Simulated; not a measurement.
Geometry (Å), basis def2-TZVPD:
```xyz
8

C      1.48924     0.70079     0.00925
C     -0.03929     0.78326     0.00066
S     -0.85165    -0.85211    -0.00580
H     -0.35574     1.36679     0.87705
H     -0.34578     1.36878    -0.87794
H      1.96496     1.69625     0.01308
H      1.82669     0.14785     0.88999
H      1.83668     0.14984    -0.86885
```

Output of a run of the program:

```
WARN dft: RAYON_NUM_THREADS=4 ignored (pool sized by the plan → 4); use --threads N
Functional definition: B3LYP
integrals: 0.07 GiB planned
899 factors; their error is unknown
mean field: 0.69 GiB planned
mean field evaluation 1: about -12991.2280 eV, gradient 3.1e1 eV
mean field evaluation 2: about -12989.5914 eV, gradient 3.9e1 eV
mean field evaluation 4: about -12993.6184 eV, gradient 1.7e0 eV
mean field evaluation 8: about -12993.6272 eV, gradient 3.8e-2 eV
mean field evaluation 16: about -12993.6276 eV, gradient 1.5e-4 eV
mean field -12993.62761521 eV, -477.5070074618 hartree, gradient 1.1e-5 eV, S^2 0.000000; 0 other end points of the search recorded, 0 dependent functions left out
the calculation of the forces begins
reference -12993.62787685 eV, -477.5070170768 hartree; 17, 17 occupied and 148, 148 virtual orbitals, 899 factors
Total energy: -12993.62787685 eV, -477.5070170768 hartree
Atom 0 at     1.489237     0.700793     0.009250 Å, force     0.014135    -0.024976     0.000052 eV/Å
Atom 1 at    -0.039294     0.783259     0.000663 Å, force     0.079501     0.174776     0.000649 eV/Å
Atom 2 at    -0.851654    -0.852114    -0.005801 Å, force    -0.082248    -0.047721    -0.000521 eV/Å
Atom 3 at    -0.355743     1.366791     0.877048 Å, force    -0.018209    -0.055525    -0.023630 eV/Å
Atom 4 at    -0.345777     1.368777    -0.877935 Å, force    -0.018476    -0.055578     0.023296 eV/Å
Atom 5 at     1.964959     1.696251     0.013078 Å, force    -0.030305    -0.023436    -0.000199 eV/Å
Atom 6 at     1.826688     0.147854     0.889992 Å, force     0.027795     0.016229     0.001292 eV/Å
Atom 7 at     1.836676     0.149844    -0.868852 Å, force     0.027807     0.016231    -0.000940 eV/Å
Dipole moment:     0.664568     0.769780     0.004645 e Å
```

Q: Write an input that produces this run.

A: This is not unique; one that fits is 
Input:
```yaml
crystal:
  periodic: [false, false, false]
  atoms:
    - {symbol: C, position_ang: [1.48923700, 0.70079263, 0.00925021]}
    - {symbol: C, position_ang: [-0.03929376, 0.78325927, 0.00066342]}
    - {symbol: S, position_ang: [-0.85165386, -0.85211429, -0.00580082]}
    - {symbol: H, position_ang: [-0.35574310, 1.36679086, 0.87704767]}
    - {symbol: H, position_ang: [-0.34577701, 1.36877731, -0.87793506]}
    - {symbol: H, position_ang: [1.96495899, 1.69625100, 0.01307846]}
    - {symbol: H, position_ang: [1.82668773, 0.14785365, 0.88999214]}
    - {symbol: H, position_ang: [1.83667574, 0.14984447, -0.86885190]}
basis:
  gaussian:
    orbitals: def2-TZVPD
hamiltonian:
  xc: {name: B3LYP}
total_charge: -1
output: {forces: true}
```
